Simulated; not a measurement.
A run for the program: R-PBE0/def2-TZVPPD on CH4O (SMILES CO) with ghost functions, monomers drawn apart or pushed together. Files ending in .json are basis or fitting sets from the Basis Set Exchange.

Input:
```yaml
crystal:
  periodic: [false, false, false]
  atoms:
    - {symbol: C, position_ang: [0.72579752, -0.04909293, 4.06224855]}
    - {symbol: O, position_ang: [0.95886853, 0.19866747, 2.65679357]}
    - {symbol: H, position_ang: [1.67232794, -0.00803225, 4.59821171]}
    - {symbol: H, position_ang: [0.30863786, -1.05028064, 4.12357392]}
    - {symbol: H, position_ang: [0.01513136, 0.67350522, 4.46173101]}
    - {symbol: H, position_ang: [1.40041109, 1.04562427, 2.52065270]}
basis:
  gaussian:
    orbitals: def2-TZVPPD.json
    ghost_atoms:
      - {symbol: Al, position_ang: [-0.93399048, -0.20950248, 0.66319500]}
      - {symbol: H, position_ang: [-1.00403283, -1.79703820, 0.73833161]}
      - {symbol: H, position_ang: [-0.19991915, 0.49795950, -0.56239399]}
      - {symbol: H, position_ang: [-2.12697173, 0.59237235, 1.36059115]}
hamiltonian:
  xc: {name: PBE0}
scf: {lower_state_search: off}
```

It printed:

```
WARN dft: RAYON_NUM_THREADS=1 ignored (pool sized by the plan → 1); use --threads N
Functional definition: PBE0
these checks for a lower state are left out or cut short: stability, starts, cluster_reference, orbital_swaps, neighbouring_geometries, increment
integrals: 0.13 GiB planned
1047 factors; their error is unknown
mean field: 1.21 GiB planned
mean field evaluation 1: about -3142.3270 eV, gradient 4.8e1 eV
mean field evaluation 2: about -3138.1795 eV, gradient 6.8e1 eV
mean field evaluation 4: about -3146.7214 eV, gradient 2.5e0 eV
mean field evaluation 8: about -3146.7304 eV, gradient 3.4e-2 eV
mean field -3146.73035736 eV, -115.6402077027 hartree, gradient 3.4e-6 eV, S^2 0.000000; 0 other end points of the search recorded, 0 dependent functions left out
reference -3146.73038735 eV, -115.6402088046 hartree; 9, 9 occupied and 235, 235 virtual orbitals, 1047 factors
Total energy: -3146.73038735 eV, -115.6402088046 hartree
Checks for a lower state left out: stability, starts, cluster_reference, orbital_swaps, neighbouring_geometries, increment
```

Self-consistency was reached.

Cost: around 1.5 core-seconds (rough).
